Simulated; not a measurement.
**Relaxing CdAg3**

Method: DFT PBE, scalar-relativistic, plane waves, PAW. Cutoff 420 eV, Γ-centred k mesh, Gaussian smearing, no spin polarisation in the final step.

The start puts CdAg3 on the A15 structure type (Pm-3n, No. 223), with Cd in place of Si, Ag in place of Cr, at a guessed volume.

```
CELL_PARAMETERS angstrom
5.27493 0.00000 0.00000
0.00000 5.27493 0.00000
0.00000 0.00000 5.27493
ATOMIC_POSITIONS crystal
Cd 0.00000 0.00000 0.00000
Cd 0.50000 0.50000 0.50000
Ag 0.00000 0.50000 0.25000
Ag 0.00000 0.50000 0.75000
Ag 0.25000 0.00000 0.50000
Ag 0.75000 0.00000 0.50000
Ag 0.50000 0.75000 0.00000
Ag 0.50000 0.25000 0.00000
```

Steps on the 4×4×4 mesh (8 atoms). 4 of 4 steps are shown, and the free energy counts from the last. Trial steps that were taken back and renewals of the plane-wave basis can be among the rows.

| step | ΔF (meV/atom) | V (Å³/atom) | P (GPa) |
| --- | --- | --- | --- |
| 1 | 11.6 | 18.35 | 4.21 |
| 2 | 9.1 | 20.19 | -2.93 |
| 3 | 0.4 | 19.39 | -0.36 |
| 4 | 0.0 | 19.39 | -0.38 |

A final relaxation ran on a 8×8×8 mesh. The relaxed crystal, Pm-3n (No. 223):

```cif
data_structure
_symmetry_space_group_name_H-M 'Pm-3n'
_symmetry_Int_Tables_number 223
_cell_length_a 5.3560
_cell_length_b 5.3560
_cell_length_c 5.3560
_cell_angle_alpha 90.000
_cell_angle_beta 90.000
_cell_angle_gamma 90.000
_cell_volume 153.65
loop_
_atom_site_label
_atom_site_type_symbol
_atom_site_symmetry_multiplicity
_atom_site_Wyckoff_symbol
_atom_site_fract_x
_atom_site_fract_y
_atom_site_fract_z
_atom_site_occupancy
Cd1 Cd 2 a 0.00000 0.00000 0.00000 1
Ag1 Ag 6 c 0.00000 0.50000 0.25000 1
```

```
Volume per atom          : 19.21 Å³
Density                  : 9.42 g/cm³
Energy over the elements : 0.03 eV/atom
Gap on the 8×8×8 mesh    : 0 eV (a metal)
```

Energies over the elements count from the elements' standard structures at the same level, with no empirical corrections.

The final run used a 8×8×8 mesh on its 8-atom cell and 0.10 eV smearing. The k mesh leaves about 4 meV/atom of noise in metals.

A structure relaxed within its symmetry needn't be a true minimum.

Cost: 3 runs of about 2.7 core-minutes in all, on Arm Neoverse V2 (shared hosts).